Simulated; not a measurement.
Input (r2SCAN0/def2-TZVPD):

Input:
```yaml
crystal:
  periodic: [false, false, false]
  atoms:
    - {symbol: C, position_ang: [-0.00233672, -0.01320033, 0.40656095]}
    - {symbol: C, position_ang: [0.00434316, -0.80707826, -0.83785496]}
    - {symbol: C, position_ang: [0.00558042, 0.70710030, -0.90415124]}
    - {symbol: C, position_ang: [-0.00965178, 0.02786477, 1.68743715]}
    - {symbol: H, position_ang: [-0.90729426, -1.32815147, -1.10616783]}
    - {symbol: H, position_ang: [0.91840434, -1.32918531, -1.09570815]}
    - {symbol: H, position_ang: [0.92166364, 1.20832260, -1.19218898]}
    - {symbol: H, position_ang: [-0.90657413, 1.20935788, -1.20266321]}
    - {symbol: H, position_ang: [-0.01381006, 0.75153746, 2.48477683]}
basis:
  gaussian:
    orbitals: def2-TZVPD
hamiltonian:
  xc: {name: r2SCAN0}
magnetization: {spin_polarized: true, initial_magnetization: 1}
output: {forces: true}
```

Output:

```
Functional definition: r2SCAN0
integrals: 0.08 GiB planned
951 factors; their error is unknown
mean field: 1.14 GiB planned
mean field evaluation 1: about -4217.6698 eV, gradient 3.6e1 eV
mean field evaluation 2: about -4215.9612 eV, gradient 4.0e1 eV
mean field evaluation 4: about -4223.9489 eV, gradient 2.1e0 eV
mean field evaluation 8: about -4223.9880 eV, gradient 2.1e-1 eV
mean field evaluation 16: about -4223.9772 eV, gradient 1.3e-3 eV
mean field -4223.97718715 eV, -155.2282985133 hartree, gradient 5.5e-5 eV, S^2 0.773898; 0 other end points of the search recorded, 0 dependent functions left out
the calculation of the forces begins
reference -4223.97719900 eV, -155.2282989488 hartree; 15, 14 occupied and 178, 179 virtual orbitals, 951 factors
Total energy: -4223.97719900 eV, -155.2282989488 hartree
Atom 0 at    -0.002337    -0.013200     0.406561 Å, force     0.002832     0.027822    -0.491618 eV/Å
Atom 1 at     0.004343    -0.807078    -0.837855 Å, force    -0.000976     0.208259     0.190912 eV/Å
Atom 2 at     0.005580     0.707100    -0.904151 Å, force    -0.001561    -0.215260     0.251245 eV/Å
Atom 3 at    -0.009652     0.027865     1.687437 Å, force    -0.000007     0.051755     0.006261 eV/Å
Atom 4 at    -0.907294    -1.328151    -1.106168 Å, force     0.090111     0.079079     0.035886 eV/Å
Atom 5 at     0.918404    -1.329185    -1.095708 Å, force    -0.090426     0.079182     0.034852 eV/Å
Atom 6 at     0.921664     1.208323    -1.192189 Å, force    -0.088520    -0.078752     0.038569 eV/Å
Atom 7 at    -0.906574     1.209358    -1.202663 Å, force     0.087983    -0.078852     0.039581 eV/Å
Atom 8 at    -0.013810     0.751537     2.484777 Å, force     0.000564    -0.073234    -0.105688 eV/Å
Dipole moment:     0.001290     0.113690    -0.213934 e Å
```

It need not be the lowest isomer of its formula.
